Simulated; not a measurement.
Molecule: sum formula SiH$_{3}$F, charge 0, multiplicity 1. 
Geometry from a B3LYP-D3(BJ)/def2-TZVP optimisation:
```
Si
F 1 1.6061
H 1 1.4771 2 108.27
H 1 1.4771 3 110.64 2 -118.50
H 1 1.4771 3 110.64 4 -122.99
```

Parts of the frozen-core correlation energy in STO-3G (hartree). Frozen orbitals: 6; correlated occupied orbitals by spin: 7 and 7; virtual: 4 and 4. Spin-orbit coupling is left out. No relativistic terms.

| term | value |
|---|---|
| reference (HF) | -385.38641 |
| MP2 opposite-spin | [?] |
| MP2 same-spin | [?] |
| CCSD correlation | -0.07804 |
| (T) | [?] |
| FCI minus CCSD(T) | -0.00045 |
| T1 diagnostic | 0.008 |
| largest doubles amplitude | 0.081 |

### Question
Fill in the missing entries.

### Answer

- MP2 opposite-spin, value: -0.05179
- MP2 same-spin, value: -0.00395
- (T), value: -0.00174
